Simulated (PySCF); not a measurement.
C4H6N (doublet state).
Cartesian coordinates in Å at the GFN2-xTB level; atoms count from 1:
```xyz
11
C4H6N angstrom
C     -1.5321    1.7050    0.2521
C     -0.6862    0.9149   -0.0590
C      0.4255    0.0218   -0.3564
C      0.1028   -1.4367    0.0379
N      1.6748    0.3987    0.1466
H     -2.3004    2.3731    0.5073
H      0.5423    0.0079   -1.4632
H     -0.7694   -1.7913   -0.5049
H     -0.0949   -1.4821    1.1058
H      0.9610   -2.0624   -0.1879
H      1.6822    1.3538    0.4956
```

The hyperfine couplings belong to this conformer and change with its torsions.

Identity: `C#C[C@H](C)[NH]` [radical].

Method: PySCF, UKS B3LYP, pcH-1 on C H N, non-relativistic, mean-field spin-orbit, GIAO. Isolated species at its GFN2-xTB geometry (one conformer only). Couplings are sensitive to structure, and on GFN2-xTB geometries they can be far from those on DFT ones. The SCF solution wasn't tested for stability.

(1) Match the computed a_iso(13C) values +43.5, -36.7, +8.0 MHz with the sites C2; C3; C4.

## Answers

(1) 
```csv
site,a_iso (MHz),ρ(0) (bohr⁻³),position,distance from N5 (Å),spin population,largest |T| (MHz)
C2,+8.0,+0.0071,2 bonds from N5,2.43,+0.01,2.4
C3,-36.7,-0.0326,1 bond from N5,1.40,-0.07,4.7
C4,+43.5,+0.0387,2 bonds from N5,2.42,+0.04,9.0
```

ρ(0) is the spin density at the nucleus and T the dipolar tensor; entries for several nuclei are means. The largest Mulliken spin populations are on N5 (+0.96), H7 (+0.09) and C3 (-0.07). N5 is the only atom above +0.15.

Examples of negative spin density at the nucleus (bohr⁻³): C3 (-0.0326) and H11 (-0.0135).

Class means assume fast exchange of nuclei equivalent by connectivity; if that motion is slow, each nucleus keeps its own coupling. The three 1H nuclei of mean -0.6 MHz run from -2.7 to 3.5 MHz in the frozen geometry.

The PySCF run behind this (11 atoms in its input) needed 29 s of wall time on one thread of Arm Neoverse V1, with a peak memory of 0.64 GiB. The host was shared with other jobs.
